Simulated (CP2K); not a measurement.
# SiNH4 (SMILES [NH][SiH3]) at UPBE0/TZV2P-MOLOPT-PBE0-GTH (core potential)

Aim: the vertical doublet–quartet gap of SiNH4 at UPBE0/TZV2P-MOLOPT-PBE0-GTH (core potential), from 2 runs. 

The calculation is run with CP2K 2026.2.

1 further run of the same task is left out (set aside as unsound or not needed).

## Step 1: The molecule

The species is SiNH4 (6 atoms), meant as a doublet with charge 0. As SMILES, `[NH][SiH3]`. The coordinates come from a PBE0-D4/def2-TZVP relaxation.

Bond lengths: N1–Si2 1.753 Å, N1–H3 1.023 Å, Si2–H4 1.491 Å, Si2–H5 1.491 Å, Si2–H6 1.481 Å. Angles: N1–Si2–H4 110.8°, N1–Si2–H5 109.1°, N1–Si2–H6 109.3°, Si2–N1–H3 111.9°, H4–Si2–H5 108.6°, H4–Si2–H6 109.5°, H5–Si2–H6 109.5°.

## Step 2: The energy at UPBE0/TZV2P-MOLOPT-PBE0-GTH (core potential)

Input file molecule.inp:

```
&GLOBAL
  PROJECT molecule
  RUN_TYPE ENERGY
  PRINT_LEVEL MEDIUM
&END

&FORCE_EVAL
  METHOD QS
  &DFT
    BASIS_SET_FILE_NAME BASIS_MOLOPT_UZH
    BASIS_SET_FILE_NAME BASIS_ADMM_UZH
    POTENTIAL_FILE_NAME POTENTIAL_UZH
    MULTIPLICITY 2
    UNRESTRICTED_KOHN_SHAM T
    &QS
      METHOD GPW
      EPS_DEFAULT 1.0E-10
    &END
    &MGRID
      CUTOFF 400
      REL_CUTOFF 50
      NGRIDS 4
    &END
    &POISSON
      PERIODIC NONE
      POISSON_SOLVER MULTIPOLE
    &END
    &SCF
      SCF_GUESS ATOMIC
      EPS_SCF 1.0E-06
      MAX_SCF 60
      ADDED_MOS 3
      &DIAGONALIZATION
        ALGORITHM STANDARD
      &END
      &MIXING
        METHOD DIRECT_P_MIXING
        ALPHA 0.4
      &END
    &END
    &XC
      &XC_FUNCTIONAL
        &PBE
          SCALE_X 0.75
          SCALE_C 1.0
        &END
      &END
      &HF
        FRACTION 0.25
        &SCREENING
          EPS_SCHWARZ 1.0E-09
        &END
        &MEMORY
          MAX_MEMORY 1050
        &END
      &END
    &END
    &AUXILIARY_DENSITY_MATRIX_METHOD
      ADMM_TYPE ADMMS
      EXCH_CORRECTION_FUNC PBEX
    &END
    &PRINT
      &MOMENTS
        PERIODIC F
        REFERENCE COM
        MAX_MOMENT 1
      &END
      &MO ON
        ENERGIES T
        OCCUPATION_NUMBERS T
        NDIGITS 6
        &EACH
          QS_SCF 0
        &END
        ADD_LAST NUMERIC
      &END
      &HIRSHFELD OFF
      &END
    &END
  &END
  &SUBSYS
    &CELL
      ABC 9.2 10.1 9
      PERIODIC NONE
    &END
    &COORD
      N      0.592100    -0.835200     0.909500
      Si    -0.203700     0.347600    -0.110000
      H      0.922800    -1.640700     0.372700
      H     -1.310600    -0.282300    -0.885500
      H      0.789500     0.911800    -1.068900
      H     -0.748100     1.434800     0.736200
    &END
    &TOPOLOGY
      &CENTER_COORDINATES
      &END
    &END
    &KIND N
      BASIS_SET ORB TZV2P-MOLOPT-PBE0-GTH-q5
      BASIS_SET AUX_FIT admm-tzp-q5
      POTENTIAL GTH-PBE0-q5
    &END
    &KIND Si
      BASIS_SET ORB TZV2P-MOLOPT-PBE0-GTH-q4
      BASIS_SET AUX_FIT admm-tzp-q4
      POTENTIAL GTH-PBE0-q4
    &END
    &KIND H
      BASIS_SET ORB TZV2P-MOLOPT-PBE0-GTH-q1
      BASIS_SET AUX_FIT admm-tzp-q1
      POTENTIAL GTH-PBE0-q1
    &END
  &END
&END
```

Run with:

```bash
$ OMP_NUM_THREADS=1 cp2k.psmp -i molecule.inp -o molecule.out
```

The log of the run:

```text
CP2K| version string:                                       CP2K version 2026.2
[...]
 GLOBAL| Method name                                                        CP2K
[...]
 GLOBAL| Run type                                                         ENERGY
[...]
 DFT| Spin unrestricted (spin-polarized) Kohn-Sham calculation               UKS
 DFT| Multiplicity                                                             2
[...]
 DFT| Charge                                                                   0
[...]
 FUNCTIONAL| PBE:
 QS| Method:                                                                 GPW
[...]
 QS| Density cutoff [a.u.]:                                                200.0
[...]
 QS| Relative density cutoff [a.u.]:                                        25.0
[...]
                             - Atoms:                                          6
[...]
                             - Spherical basis functions:                    114
[...]
 Number of electrons:                                                          7
[...]
     1 P_Mix/Diag. 0.40E+00    5.5     0.74192585       -15.3019181193 -1.53E+01
[...]
    24 DIIS/Diag.  0.92E-07    4.8     0.00000077       -16.1752183982 -9.34E-13
  *** SCF run converged in    24 steps ***
[...]
  Overlap energy of the core charge distribution:               0.00000011040963
  Self energy of the core charge distribution:                -40.57589953269725
  Core Hamiltonian energy:                                     11.32861693052886
  Hartree energy:                                              18.17372338679323
  Exchange-correlation energy:                                 -3.92287558089147
  Hartree-Fock Exchange energy:                                -1.17878371231799
  Total energy:                                               -16.17521839817498
[...]
  Ideal and single determinant S**2 :                    0.750000       0.754697
[...]
                     Mulliken Population Analysis
 #  Atom  Element  Kind  Atomic population (alpha,beta) Net charge  Spin moment
       1     N        1         3.142067     2.172129    -0.314196     0.969937
       2     Si       2         1.782638     1.801336     0.416026    -0.018698
       3     H        3         0.442477     0.467049     0.090475    -0.024572
       4     H        3         0.548879     0.515866    -0.064746     0.033013
       5     H        3         0.552200     0.510249    -0.062450     0.041951
       6     H        3         0.531739     0.533371    -0.065110    -0.001632
 # Total charge and spin        7.000000     6.000000    -0.000000     1.000000
[...]
  Dipole moment [Debye]
    X= -0.5402840E-01 Y= -0.3744465E+00 Z= -0.1386435E+01  Total=      1.4371258
 ENERGY| Total FORCE_EVAL ( QS ) energy [hartree]            -16.175218398174984
[...]
```

Run time: 2 min. Hardware: 1 thread of Arm Neoverse V2, shared host; peak memory 1.2 GiB.

## Step 3: The quartet

Input file molecule.xyz:

```xyz
6

N      0.592100    -0.835200     0.909500
Si    -0.203700     0.347600    -0.110000
H      0.922800    -1.640700     0.372700
H     -1.310600    -0.282300    -0.885500
H      0.789500     0.911800    -1.068900
H     -0.748100     1.434800     0.736200
```

Input file calc.inp:

```
&GLOBAL
  PROJECT calc
  RUN_TYPE ENERGY
  PRINT_LEVEL MEDIUM
&END GLOBAL

&FORCE_EVAL
  METHOD Quickstep
  &DFT
    BASIS_SET_FILE_NAME BASIS_MOLOPT_UZH
    BASIS_SET_FILE_NAME BASIS_ADMM_UZH
    POTENTIAL_FILE_NAME POTENTIAL_UZH
    MULTIPLICITY 4
    UNRESTRICTED_KOHN_SHAM T
    &QS
      METHOD GPW
      EPS_DEFAULT 1.0E-10
    &END QS
    &MGRID
      CUTOFF 400
      REL_CUTOFF 50
      NGRIDS 4
    &END MGRID
    &POISSON
      PERIODIC NONE
      POISSON_SOLVER MULTIPOLE
    &END POISSON
    &SCF
      SCF_GUESS ATOMIC
      EPS_SCF 1.0E-06
      MAX_SCF 60
      ADDED_MOS 3
      &DIAGONALIZATION
        ALGORITHM STANDARD
      &END DIAGONALIZATION
      &MIXING
        METHOD DIRECT_P_MIXING
        ALPHA 0.4
      &END MIXING
    &END SCF
    &XC
      &XC_FUNCTIONAL
        &PBE
          SCALE_X 0.75
          SCALE_C 1.0
        &END PBE
      &END XC_FUNCTIONAL
      &HF
        FRACTION 0.25
        &SCREENING
          EPS_SCHWARZ 1.0E-09
        &END SCREENING
        &MEMORY
          MAX_MEMORY 1050
        &END MEMORY
      &END HF
    &END XC
    &AUXILIARY_DENSITY_MATRIX_METHOD
      ADMM_TYPE ADMMS
      EXCH_CORRECTION_FUNC PBEX
    &END AUXILIARY_DENSITY_MATRIX_METHOD
    # extra output
    &PRINT
      &MOMENTS
        PERIODIC F
        REFERENCE COM
        MAX_MOMENT 1
      &END MOMENTS
      &MO ON
        ENERGIES T
        OCCUPATION_NUMBERS T
        NDIGITS 6
        &EACH
          QS_SCF 0
        &END EACH
        ADD_LAST NUMERIC
      &END MO
      &HIRSHFELD OFF
      &END HIRSHFELD
    &END PRINT
  &END DFT
  # atoms, cell and kinds
  &SUBSYS
    # box in angstrom
    &CELL
      ABC 9.2 10.1 9
      PERIODIC NONE
    &END CELL
    &TOPOLOGY
      COORD_FILE_NAME molecule.xyz
      COORD_FILE_FORMAT XYZ
      &CENTER_COORDINATES
      &END CENTER_COORDINATES
    &END TOPOLOGY
    &KIND N
      BASIS_SET ORB TZV2P-MOLOPT-PBE0-GTH-q5
      BASIS_SET AUX_FIT admm-tzp-q5
      POTENTIAL GTH-PBE0-q5
    &END KIND
    &KIND Si
      BASIS_SET ORB TZV2P-MOLOPT-PBE0-GTH-q4
      BASIS_SET AUX_FIT admm-tzp-q4
      POTENTIAL GTH-PBE0-q4
    &END KIND
    &KIND H
      BASIS_SET ORB TZV2P-MOLOPT-PBE0-GTH-q1
      BASIS_SET AUX_FIT admm-tzp-q1
      POTENTIAL GTH-PBE0-q1
    &END KIND
  &END SUBSYS
&END FORCE_EVAL
```

Run with:

```bash
$ OMP_NUM_THREADS=1 cp2k.psmp -i calc.inp -o calc.out
```

The log of the run:

```text
CP2K| version string:                                       CP2K version 2026.2
[...]
 GLOBAL| Method name                                                        CP2K
[...]
 GLOBAL| Run type                                                         ENERGY
[...]
 DFT| Spin unrestricted (spin-polarized) Kohn-Sham calculation               UKS
 DFT| Multiplicity                                                             4
[...]
 DFT| Charge                                                                   0
[...]
 FUNCTIONAL| PBE:
 QS| Method:                                                                 GPW
[...]
 QS| Density cutoff [a.u.]:                                                200.0
[...]
 QS| Relative density cutoff [a.u.]:                                        25.0
[...]
                             - Atoms:                                          6
[...]
                             - Spherical basis functions:                    114
[...]
 Number of electrons:                                                          8
[...]
     1 P_Mix/Diag. 0.40E+00    5.4     1.20664050       -15.0440934851 -1.50E+01
[...]
    22 DIIS/Diag.  0.61E-06    5.2     0.00000097       -15.9413866629 -3.35E-12
  *** SCF run converged in    22 steps ***
[...]
  Overlap energy of the core charge distribution:               0.00000011040963
  Self energy of the core charge distribution:                -40.57589953269725
  Core Hamiltonian energy:                                     11.31171554201834
  Hartree energy:                                              18.32131023781439
  Exchange-correlation energy:                                 -3.84404524923311
  Hartree-Fock Exchange energy:                                -1.15446777119969
  Total energy:                                               -15.94138666288769
[...]
  Ideal and single determinant S**2 :                    3.750000       3.761847
[...]
                     Mulliken Population Analysis
 #  Atom  Element  Kind  Atomic population (alpha,beta) Net charge  Spin moment
       1     N        1         3.024374     1.562087     0.413540     1.462287
       2     Si       2         2.700003     1.636857    -0.336859     1.063146
       3     H        3         0.652109     0.410886    -0.062995     0.241223
       4     H        3         0.550794     0.437001     0.012204     0.113793
       5     H        3         0.551962     0.442209     0.005828     0.109753
       6     H        3         0.520758     0.510959    -0.031717     0.009798
 # Total charge and spin        8.000000     5.000000    -0.000000     3.000000
[...]
  Dipole moment [Debye]
    X=  0.4236836E+00 Y= -0.6381804E+00 Z=  0.4725105E+00  Total=      0.9000267
 ENERGY| Total FORCE_EVAL ( QS ) energy [hartree]            -15.941386662887686
[...]
```

Wall time 1.9 min (1 thread of Arm Neoverse V2, shared host); peak memory 1.2 GiB.

## Step 4: Results

Level: UPBE0/TZV2P-MOLOPT-PBE0-GTH (core potential).

| quantity | value |
| --- | --- |
| doublet: total energy | -16.17522 Eh |
| doublet: dipole moment | 1.44 D |
| doublet: HOMO energy (highest over α and β) | -7.98 eV |
| doublet: LUMO energy (lowest over α and β) | -3.32 eV |
| doublet: ⟨S²⟩ | 0.755 |
| quartet: total energy | -15.94139 Eh |
| quartet: dipole moment | 0.90 D |
| quartet: HOMO energy (highest over α and β) | -2.12 eV |
| quartet: ⟨S²⟩ | 3.762 |
| vertical energy of the quartet above the doublet | 6.363 eV |

At this shape the quartet lies 6.36 eV (147 kcal/mol) above the doublet.
